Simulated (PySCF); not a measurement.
One of the candidates below gave these computed data.

| technique | computed result |
| --- | --- |
| Couplings | largest of the computed one-bond spin–spin couplings (means over like bonds): 13C–1H +145.2, 13C–1H +135.8 (×6), 13C–13C +38.2 (×2), 15N–13C -12.4, 15N–13C -8.1 Hz [B3LYP/pcJ-1, spin–dipole term left out for some pairs] |
| 1H NMR | chemical shifts (computed TMS as zero) by class: 3.44 (1 H), 1.34 (6 H) ppm [GIAO PBE0/pcSseg-1] |
| Dipole | 3.90 D [PBE0/pcSseg-1] |
| Rotational structure | rotational constants A, B, C: 7.983, 4.325, 3.093 GHz [PBE0-D3(BJ)/def2-SVP] |
| 13C NMR | chemical shifts (computed TMS as zero) by class: 179.9 (1 C), 44.1 (1 C), 25.7 (2 C) ppm [GIAO PBE0/pcSseg-1] |
| NMR, other nuclei | isotropic shieldings of nuclei other than C and H, by class: 57 (1 N) ppm [GIAO PBE0/pcSseg-1] |

The electronic properties come from PySCF, for the isolated species, density fitting. Levels stand in brackets. Geometry: PBE0-D3(BJ)/def2-SVP; no solvent, vibrations or thermal averaging. NMR values are class means; diastereotopic atoms form classes of their own.

Question: Which candidate is it?
A. `c1ccnnc1`
B. `N#CC1CC1`
C. `[C-]#[N+]CCC`
D. `[C-]#[N+]C(C)C`

Answer: D. It is `[C-]#[N+]C(C)C`. Numbering: `[C-:1]#[N+:2][CH:3]([CH3:4])[CH3:5]`. 4 carbons fall into 3 classes; from least to most shielded: isocyanide carbon [C1] (179.9 ppm), sp3 carbon bound to nitrogen [C3] (44.1 ppm), methyl carbon [C4/C5] (25.7 ppm, 2 C). Hydrogen classes from least to most shielded: 1 H on an sp3 carbon bound to nitrogen, C3 (3.44 ppm), 6 H on 2 methyl carbons, C4/C5 (1.34 ppm, a mean of values up to 0.7 ppm apart in this geometry). The other shieldings belong to: 57 ppm, isocyanide nitrogen [N2]. The couplings run between: +145.2 Hz, sp3 carbon bound to nitrogen [C3] and its hydrogen; +135.8 Hz, methyl carbon [C4] and its hydrogen (with 5 like pairs); +38.2 Hz, sp3 carbon bound to nitrogen [C3] and methyl carbon [C4] (with 1 like pair); -12.4 Hz, isocyanide nitrogen [N2] and sp3 carbon bound to nitrogen [C3]; -8.1 Hz, isocyanide nitrogen [N2] and isocyanide carbon [C1]. The optimised geometry has point group Cs and is an asymmetric top.

The others, at the same levels:
- `[C-]#[N+]CCC` fails: it has 4 carbon classes against 3; its computed 13C shifts are 182.4 (1 C), 42.4 (1 C), 26.0 (1 C), 12.4 (1 C) ppm, 1H shifts are 3.25 (2 H), 1.45 (2 H), 1.20 (3 H) ppm and rotational constant A is 10.309 GHz (against 7.983 GHz).
- `c1ccnnc1` fails: it has 4 hydrogens where the 1H data count 7; its computed 13C shifts are 156.5 (2 C), 128.5 (2 C) ppm, 1H shifts are 9.39 (2 H), 7.21 (2 H) ppm and rotational constant A is 6.286 GHz (against 7.983 GHz).
- `N#CC1CC1` fails: it has 5 hydrogens where the 1H data count 7; its computed 13C shifts are 126.7 (1 C), 9.2 (2 C), -2.2 (1 C) ppm, 1H shifts are 0.98 (1 H), 0.90 (2 H), 0.82 (2 H) ppm and rotational constant A is 16.054 GHz (against 7.983 GHz).

Each candidate is one conformer, not necessarily the lowest. The conformers computed, where there is a choice (atom-mapped SMILES and torsion angles):
- `[C-:1]#[N+:2][CH2:3][CH2:4][CH3:5]`: N2–C3–C4–C5 -61°

Wall time of the runs: PBE0/pcSseg-1 NMR shielding (4 runs, 10 to 12 atoms), 6.2 to 9.1 s each; B3LYP/pcJ-1 indirect spin-spin coupling (12 atoms), 14 s; PBE0-D3(BJ)/def2-SVP geometry optimisation (4 runs, 10 to 12 atoms), 12 to 21 s each. They ran on one thread (processor not recorded). The times give a sense of scale, and aren't a controlled comparison.
